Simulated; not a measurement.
# CH₂NO₂ radical: an energy map over bond length N1–C2 and bond length C2–O3

A grid of calculations on CH2NO2, SMILES N=C([O])O, spin multiplicity 2, to see where the energy is lowest and how it rises around there.

Computed with an electronic-structure code. Level: UKS PBE-D4/def2-SVP.

## (1) Where the work starts

SMILES `N=C([O])O`, 6 atoms, charge 0, spin multiplicity 2.

Atoms are counted from 1 here; the program's logs count them from 0.

Bond lengths: N1–C2 1.361 Å, N1–H5 1.034 Å, C2–O3 1.237 Å, C2–O4 1.343 Å, O4–H6 0.981 Å. Angles: C2–N1–H5 110.4°, N1–C2–O3 120.9°, N1–C2–O4 117.5°, O3–C2–O4 121.1°, C2–O4–H6 107.2°.

As a file:

```
N     0.1251    0.0436   -1.0576
C     0.0358   -0.2765    0.2626
O     0.4675   -1.3555    0.6860
O    -0.6773    0.5426    1.0523
H     1.0470   -0.2339   -1.4340
H    -0.9981    1.2796    0.4907
```

This geometry comes from a loose relaxation at PBE in a small basis, which is not shown.

## (2) The minimum at this level

The input, input.yaml:

```yaml
crystal:
  periodic: [false, false, false]
  atoms:
    - { symbol: "N", position_ang: [0.125051, 0.043639, -1.057607] }
    - { symbol: C, position_ang: [0.035795, -0.276461, 0.262649] }
    - { symbol: O, position_ang: [0.467525, -1.355502, 0.685966] }
    - { symbol: O, position_ang: [-0.677267, 0.542639, 1.052293] }
    - { symbol: H, position_ang: [1.046979, -0.233873, -1.433996] }
    - { symbol: H, position_ang: [-0.998084, 1.279568, 0.490685] }
magnetization:
  spin_polarized: true
  initial_magnetization: 1
basis:
  gaussian: { orbitals: def2-SVP }
hamiltonian:
  xc: pbe
  dispersion: d4
output:
  forces: true
relax:
  f_tol: 0.003
  max_steps: 120
```

The run is started by

```bash
$ dft run input.yaml --threads 1 --pin off --max-ram 2560MiB --backend cpu --events-out ev --progress --plain --runs-dir out
```

Output, shortened:

```text
Warning: RAYON_NUM_THREADS=1 ignored (pool sized by the plan → 1); use --threads N
[...]
Functional definition: PBE
[...]
732 factors; their error is unknown
[...]
mean field -6640.02946772 eV, -244.0165821652 hartree, gradient 2.0e-5 eV, S^2 0.755473; 3 other end points of the search recorded, 0 dependent functions left out
[...]
reference -6640.02948746 eV, -244.0165828903 hartree; 16, 15 occupied and 50, 51 virtual orbitals, 732 factors
relax step   1: F+E_penalty+E_count = -6640.10709716 eV  Δ(F+E_penalty+E_count) = +0.000e0 eV  max|allowed force component| = 2.693e-2 eV/Å  Δτ_max = 0.0000 Å  (65 SCF iters, accepted)
[...]
relax step   5: F+E_penalty+E_count = -6640.10716350 eV  Δ(F+E_penalty+E_count) = -6.995e-6 eV  max|allowed force component| = 5.926e-3 eV/Å  Δτ_max = 0.0009 Å  (28 SCF iters, accepted)
[...]
relax step   6: F+E_penalty+E_count = -6640.10716386 eV  Δ(F+E_penalty+E_count) = -3.645e-7 eV  max|allowed force component| = 2.848e-3 eV/Å  Δτ_max = 0.0003 Å  (23 SCF iters, accepted)
732 factors; their error is unknown
[...]
mean field -6640.02953442 eV, -244.0165846162 hartree, gradient 4.4e-5 eV, S^2 0.755452; 2 other end points of the search recorded, 0 dependent functions left out
[...]
reference -6640.02955415 eV, -244.0165853412 hartree; 16, 15 occupied and 50, 51 virtual orbitals, 732 factors
Total energy: -6640.10718359 eV, -244.0194381706 hartree
Atom 0 at     0.123991     0.041643    -1.057403 Å, force    -0.001783    -0.000869    -0.001330 eV/Å
Atom 1 at     0.034096    -0.277747     0.262439 Å, force     0.000757     0.002015     0.002848 eV/Å
Atom 2 at     0.468300    -1.355842     0.686009 Å, force    -0.001390     0.000939    -0.000712 eV/Å
Atom 3 at    -0.677308     0.543253     1.052675 Å, force     0.001175    -0.002533    -0.000861 eV/Å
Atom 4 at     1.047400    -0.231338    -1.433425 Å, force     0.000804     0.000459     0.000636 eV/Å
Atom 5 at    -0.996481     1.280042     0.489695 Å, force     0.000436    -0.000011    -0.000581 eV/Å
Dipole moment:     0.046735     0.484725    -0.254075 e Å
```

Run time: 20 s. Hardware: 1 thread of Intel Xeon Platinum 8488C (Sapphire Rapids), shared host; peak memory 0.16 GiB.

The steps of the relaxation:

| step | energy from step 1 (eV) | largest force component (eV/Å) |
| --- | --- | --- |
| 1 | 0.0000 | 0.0269 |
| 2 | 0.0001 | 0.0633 |
| 3 | -0.0001 | 0.0115 |
| 4 | -0.0001 | 0.0070 |
| 5 | -0.0001 | 0.0059 |
| 6 | -0.0001 | 0.0028 |

Bond lengths before and after, largest changes first:

```csv
bond,before (Å),after (Å),change (Å)
C2–O4,1.343,1.343,+0.001
N1–C2,1.361,1.361,-0.001
O4–H6,0.981,0.981,+0.000
C2–O3,1.237,1.237,+0.000
N1–H5,1.034,1.034,-0.000
```

## (3) Setting up the map

- bond length N1–C2: 9 values from 1.143 to 1.769 Å
- bond length C2–O3: 9 values from 1.064 to 1.732 Å

Nothing else is relaxed (all other coordinates rigid). Energies count from the relaxed molecule at the same level.

Of the runs on the grid, 3 are shown in the steps below; the others differ only in the two coordinates.

## (4) The run at bond length N1–C2 = 1.378 Å, bond length C2–O3 = 1.231 Å

The input, input.yaml:

```yaml
crystal:
  periodic: [false, false, false]
  atoms:
    - { symbol: "N", position_ang: [0.123991, 0.041643, -1.057403] }
    - { symbol: C, position_ang: [0.032968, -0.281758, 0.279014] }
    - { symbol: O, position_ang: [0.465056, -1.354601, 0.70052] }
    - { symbol: O, position_ang: [-0.678437, 0.539242, 1.06925] }
    - { symbol: H, position_ang: [1.0474, -0.231338, -1.433425] }
    - { symbol: H, position_ang: [-0.99761, 1.276031, 0.506269] }
magnetization:
  spin_polarized: true
  initial_magnetization: 1
basis:
  gaussian: { orbitals: def2-SVP }
hamiltonian:
  xc: pbe
  dispersion: d4
output:
  forces: true
```

The run is started by

```bash
$ dft run input.yaml --threads 1 --pin off --max-ram 2560MiB --backend cpu --events-out ev --progress --plain --runs-dir out
```

Output, shortened:

```text
Warning: RAYON_NUM_THREADS=1 ignored (pool sized by the plan → 1); use --threads N
[...]
[... 1 set-up line as earlier in the session ...]
[...]
732 factors; their error is unknown
[...]
mean field -6640.02410177 eV, -244.0163849702 hartree, gradient 5.7e-5 eV, S^2 0.755417; 3 other end points of the search recorded, 0 dependent functions left out
[...]
reference -6640.02412142 eV, -244.0163856922 hartree; 16, 15 occupied and 50, 51 virtual orbitals, 732 factors
Total energy: -6640.10167506 eV, -244.0192357358 hartree
Atom 0 at     0.123991     0.041643    -1.057403 Å, force    -0.149618    -0.063295     0.494194 eV/Å
Atom 1 at     0.032968    -0.281758     0.279014 Å, force     0.026723     0.233379    -0.503957 eV/Å
Atom 2 at     0.465056    -1.354601     0.700520 Å, force     0.086259    -0.213936     0.048742 eV/Å
Atom 3 at    -0.678437     0.539242     1.069250 Å, force     0.008196     0.040419    -0.094217 eV/Å
Atom 4 at     1.047400    -0.231338    -1.433425 Å, force     0.034174    -0.005339     0.052234 eV/Å
Atom 5 at    -0.997610     1.276031     0.506269 Å, force    -0.005735     0.008772     0.003004 eV/Å
Dipole moment:     0.046456     0.484813    -0.252465 e Å
```

Wall time 3.3 s (1 thread of Intel Xeon Platinum 8488C (Sapphire Rapids), shared host); peak memory 0.13 GiB.

Energy on the map's scale: 0.5 kJ/mol.

## (5) Point bond length N1–C2 = 1.456 Å, bond length C2–O3 = 1.064 Å

The input, input.yaml:

```yaml
crystal:
  periodic: [false, false, false]
  atoms:
    - { symbol: "N", position_ang: [0.123991, 0.041643, -1.057403] }
    - { symbol: C, position_ang: [0.027815, -0.300064, 0.35466] }
    - { symbol: O, position_ang: [0.401286, -1.227363, 0.718984] }
    - { symbol: O, position_ang: [-0.683589, 0.520936, 1.144896] }
    - { symbol: H, position_ang: [1.0474, -0.231338, -1.433425] }
    - { symbol: H, position_ang: [-1.002762, 1.257726, 0.581916] }
magnetization:
  spin_polarized: true
  initial_magnetization: 1
basis:
  gaussian: { orbitals: def2-SVP }
hamiltonian:
  xc: pbe
  dispersion: d4
output:
  forces: true
```

The run is started by

```bash
$ dft run input.yaml --threads 1 --pin off --max-ram 2560MiB --backend cpu --events-out ev --progress --plain --runs-dir out
```

Output, shortened:

```text
Warning: RAYON_NUM_THREADS=1 ignored (pool sized by the plan → 1); use --threads N
[...]
[... 1 set-up line as earlier in the session ...]
[...]
732 factors; their error is unknown
[...]
mean field -6638.50428187 eV, -243.9605326190 hartree, gradient 1.6e-5 eV, S^2 0.753217; 3 other end points of the search recorded, 0 dependent functions left out
[...]
reference -6638.50430237 eV, -243.9605333724 hartree; 16, 15 occupied and 50, 51 virtual orbitals, 732 factors
Total energy: -6638.58207809 eV, -243.9633915771 hartree
Atom 0 at     0.123991     0.041643    -1.057403 Å, force    -0.881860     0.459774     0.739780 eV/Å
Atom 1 at     0.027815    -0.300064     0.354660 Å, force    -6.144678    16.447767    -7.799767 eV/Å
Atom 2 at     0.401286    -1.227363     0.718984 Å, force     7.501843   -18.407007     6.973939 eV/Å
Atom 3 at    -0.683589     0.520936     1.144896 Å, force    -0.623789     1.422665    -0.330849 eV/Å
Atom 4 at     1.047400    -0.231338    -1.433425 Å, force     0.221811     0.025655     0.288117 eV/Å
Atom 5 at    -1.002762     1.257726     0.581916 Å, force    -0.073328     0.051146     0.128780 eV/Å
Dipole moment:     0.101233     0.374616    -0.222925 e Å
```

Run time: 3.5 s. Hardware: 1 thread of Intel Xeon Platinum 8488C (Sapphire Rapids), shared host; peak memory 0.12 GiB.

That is 147 kJ/mol from the zero.

## (6) Point bond length N1–C2 = 1.300 Å, bond length C2–O3 = 1.398 Å

The input, input.yaml:

```yaml
crystal:
  periodic: [false, false, false]
  atoms:
    - { symbol: "N", position_ang: [0.123991, 0.041643, -1.057403] }
    - { symbol: C, position_ang: [0.03812, -0.263452, 0.203368] }
    - { symbol: O, position_ang: [0.528827, -1.48184, 0.682056] }
    - { symbol: O, position_ang: [-0.673285, 0.557547, 0.993604] }
    - { symbol: H, position_ang: [1.0474, -0.231338, -1.433425] }
    - { symbol: H, position_ang: [-0.992457, 1.294337, 0.430623] }
magnetization:
  spin_polarized: true
  initial_magnetization: 1
basis:
  gaussian: { orbitals: def2-SVP }
hamiltonian:
  xc: pbe
  dispersion: d4
output:
  forces: true
```

The run is started by

```bash
$ dft run input.yaml --threads 1 --pin off --max-ram 2560MiB --backend cpu --events-out ev --progress --plain --runs-dir out
```

Output, shortened:

```text
Warning: RAYON_NUM_THREADS=1 ignored (pool sized by the plan → 1); use --threads N
[...]
[... 1 set-up line as earlier in the session ...]
[...]
732 factors; their error is unknown
[...]
mean field -6639.44464914 eV, -243.9950904789 hartree, gradient 5.3e-5 eV, S^2 0.756824; 4 other end points of the search recorded, 0 dependent functions left out
[...]
reference -6639.44466902 eV, -243.9950912091 hartree; 16, 15 occupied and 50, 51 virtual orbitals, 732 factors
Total energy: -6639.52187041 eV, -243.9979283080 hartree
Atom 0 at     0.123991     0.041643    -1.057403 Å, force     0.807535    -0.095002    -1.024738 eV/Å
Atom 1 at     0.038120    -0.263452     0.203368 Å, force     1.017254    -3.713350     2.678738 eV/Å
Atom 2 at     0.528827    -1.481840     0.682056 Å, force    -1.937271     4.928355    -1.761313 eV/Å
Atom 3 at    -0.673285     0.557547     0.993604 Å, force     0.216051    -0.896156     0.464738 eV/Å
Atom 4 at     1.047400    -0.231338    -1.433425 Å, force    -0.186874    -0.181665    -0.262461 eV/Å
Atom 5 at    -0.992457     1.294337     0.430623 Å, force     0.083304    -0.042181    -0.094964 eV/Å
Dipole moment:     0.017769     0.508524    -0.241067 e Å
```

It took 4.8 s on 1 thread of Intel Xeon Platinum 8488C (Sapphire Rapids), shared host; peak memory 0.14 GiB.

On the map this point reads 56 kJ/mol.

## (7) The map

81 points were computed. Energies in kJ/mol, from the relaxed molecule at the same level:

```csv
"bond length C2–O3 (Å) ↓, bond length N1–C2 (Å) →",1.143,1.221,1.300,1.378,1.456,1.534,1.613,1.691,1.769
1.732,338,271,260,282,323,373,425,476,523
1.648,296,226,211,230,267,313,363,410,455
1.565,253,178,159,174,207,249,295,340,382
1.481,209,129,105,115,144,183,225,266,305
1.398,172,86,56,61,85,119,157,195,231
1.314,148,56,19,18,36,65,99,133,167
1.231,152,52,8,1,13,37,66,97,128
1.147,208,99,47,32,38,56,81,108,136
1.064,351,232,171,148,147,159,179,203,228
```

On the same grid, ⟨S²⟩ (ħ²):

```csv
"bond length C2–O3 (Å) ↓, bond length N1–C2 (Å) →",1.143,1.221,1.300,1.378,1.456,1.534,1.613,1.691,1.769
1.732,0.755,0.756,0.757,0.760,0.766,0.775,0.785,0.795,0.801
1.648,0.754,0.755,0.757,0.761,0.766,0.773,0.780,0.784,0.784
1.565,0.754,0.755,0.757,0.761,0.765,0.770,0.773,0.773,0.771
1.481,0.754,0.755,0.757,0.760,0.763,0.765,0.766,0.764,0.762
1.398,0.754,0.755,0.757,0.759,0.760,0.761,0.760,0.759,0.758
1.314,0.754,0.755,0.756,0.757,0.758,0.757,0.757,0.756,0.756
1.231,0.754,0.754,0.755,0.755,0.755,0.755,0.755,0.755,0.755
1.147,0.753,0.754,0.754,0.754,0.754,0.754,0.754,0.754,0.754
1.064,0.753,0.753,0.753,0.753,0.753,0.753,0.753,0.754,0.754
```

## (8) What came out

```
               quantity                                                                                                                                                              value
           lowest point                                                                                               bond length N1–C2 = 1.378 Å, bond length C2–O3 = 1.231 Å, 0.5 kJ/mol
 highest computed point                                                                              bond length N1–C2 = 1.769 Å, bond length C2–O3 = 1.732 Å, 523 kJ/mol above the lowest
              ⟨S²⟩ (ħ²)  0.753 at bond length N1–C2 = 1.143 Å, bond length C2–O3 = 1.064 Å to 0.801 at bond length N1–C2 = 1.769 Å, bond length C2–O3 = 1.732 Å; 0.755 at the lowest point
time for the whole task                                                                                                                                    13 min on 1 thread, shared host
```

**Reading.** The lowest computed point is at bond length N1–C2 = 1.378 Å, bond length C2–O3 = 1.231 Å, 0.5 kJ/mol from the relaxed molecule at the same level. No other kind of well shows on this grid. The highest computed point, bond length N1–C2 = 1.769 Å, bond length C2–O3 = 1.732 Å, lies 523 kJ/mol above the lowest. Round the minimum the valley is somewhat tilted: raising bond length N1–C2 shifts the best value of bond length C2–O3 downwards (coupling k₁₂/√(k₁₁k₂₂) about 0.2).
